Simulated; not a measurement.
System: chalcopyrite CuGaS2. Method: r²SCAN+rVV10 (plane waves, PAW).

The run printed, among other lines:

```
Relaxation: its limit of steps is 80 (relax.max_steps)
Crystal: 8 atoms, lattice volume = 149.947 Å³
Basis set: ecut = 560 eV, 4549 PW (Γ), exchange–correlation on 162×162×162 points (27 copies of the dense FFT grid, shifted against one another)
Bands: 53, of which v1, the nominal top of the filled ones, is band 44 counted from 1 (43 counted from 0)
Symmetry: 8 space group operations
Space group: I-42d (ITA 122), of the structure as read, at distance tolerance 5.3e-5 Å
k-points: 102 of 1000 (time reversal used)
Functional: x = r2scan, c = r2scan + rvv10(b = 11.95, C = 0.0093); τ floored in thin density (d = 2e-4 eV/Å³)
SCF iter   1: F=—  HF=-24465.274123 eV  |F-HF|=—  |Δ(HF+E_count)|=         —  Δρ=2.09e-2  dr2=4.10e-1  dr2_τ=2.51e-2
SCF iter   2: F=—  HF=-24465.318613 eV  |F-HF|=—  |Δ(HF+E_count)|=   4.45e-2  Δρ=1.52e-2  dr2=2.03e-1  dr2_τ=3.06e-3
  ...
SCF 1 converged in 9 iterations: F = -24465.255714 eV  dr2 = 1.49e-8
Crystal: 8 atoms, lattice volume = 149.947 Å³
Initial density: handed on by an earlier stage of this run
SCF 2 converged in 5 iterations: F = -24465.255974 eV  dr2 = 5.90e-8
Crystal: 8 atoms, lattice volume = 149.947 Å³
SCF 3 converged in 6 iterations: F = -24465.256055 eV  dr2 = 2.48e-9
Crystal: 8 atoms, lattice volume = 149.947 Å³
SCF iter   4: F=—  HF=-24465.256055 eV  |F-HF|=—  |Δ(HF+E_count)|=  3.97e-10  Δρ=9.33e-7  dr2=8.01e-10  dr2_τ=6.29e-12
SCF iter   5: F=-24465.256055 eV  HF=-24465.256055 eV  |F-HF|=3.64e-12  |Δ(HF+E_count)|=  1.64e-10  Δρ=9.24e-8  dr2=1.03e-11  dr2_τ=2.68e-12
SCF 4 converged in 5 iterations: F = -24465.256055 eV  dr2 = 1.03e-11
SCF converged after 5 iterations
Free energy (F): -24465.256055 eV
Internal energy: -24465.256055 eV  (E = F + TS)
E sigma→0 (E₀):  -24465.256055 eV
Fermi energy:    8.603155 eV
--- Forces (eV/Å), atoms counted from 1 ---
  atom   1  Ga     0.00000000     0.00000000     0.00000000
  atom   2  Ga     0.00000000    -0.00000000    -0.00000000
  atom   3  Cu     0.00000000     0.00000000    -0.00000000
  atom   4  Cu     0.00000000    -0.00000000     0.00000000
  atom   5  S     -0.00007133     0.00000000     0.00000000
  atom   6  S      0.00000000     0.00007133     0.00000000
  atom   7  S      0.00007133     0.00000000     0.00000000
  atom   8  S     -0.00000000    -0.00007133     0.00000000
--- Stress (GPa, compression-positive) ---
       -1.690081       0.000000      -0.000000
       -0.000000      -1.690081      -0.000000
        0.000000      -0.000000      -1.694981
  P = ⅓ Tr σ = -1.6917 GPa (-16.917 kbar)
```

### Question
Write an input file that could have produced this run (the log leaves some choices open).

### Answer
Several could match; the one computed here: 
Input:
```yaml
crystal:
  lattice:
    - [-2.6661647233, 2.6661647233, 5.2735450733]
    - [2.6661647233, -2.6661647233, 5.2735450733]
    - [2.6661647233, 2.6661647233, -5.2735450733]
  atoms:
    - { symbol: Ga, position: [0.5, 0.5, 0.0] }
    - { symbol: Ga, position: [0.25, 0.75, 0.5] }
    - { symbol: Cu, position: [0.0, 0.0, 0.0] }
    - { symbol: Cu, position: [0.75, 0.25, 0.5] }
    - { symbol: S, position: [0.875, 0.8756860096, 0.5006860096] }
    - { symbol: S, position: [0.1243139904, 0.625, -0.0006860096] }
    - { symbol: S, position: [0.375, 0.3743139904, 0.4993139904] }
    - { symbol: S, position: [0.6256860096, 0.125, 1.0006860096] }
basis:
  ecutwfc: 560
  ecutrho_ratio: 4
  xc_grid: 3
kpoints:
  mp_grid: { grid: [10, 10, 10] }
hamiltonian:
  xc: r2scan
  dispersion: rvv10
  pseudopotentials: { kind: paw }
scf:
  occupations: { method: fermi_dirac, width: 0.01 }
output:
  forces: true
  stress: true
  eigenvalues: true
relax:
  f_tol: 0.004
  escape_saddle: false
  max_steps: 80
  cell: { stress_tol: 0.02, fix: [volume] }
```

The cell is one volume of an energy–volume scan, off the minimum.

The PAW data were made under PBE.
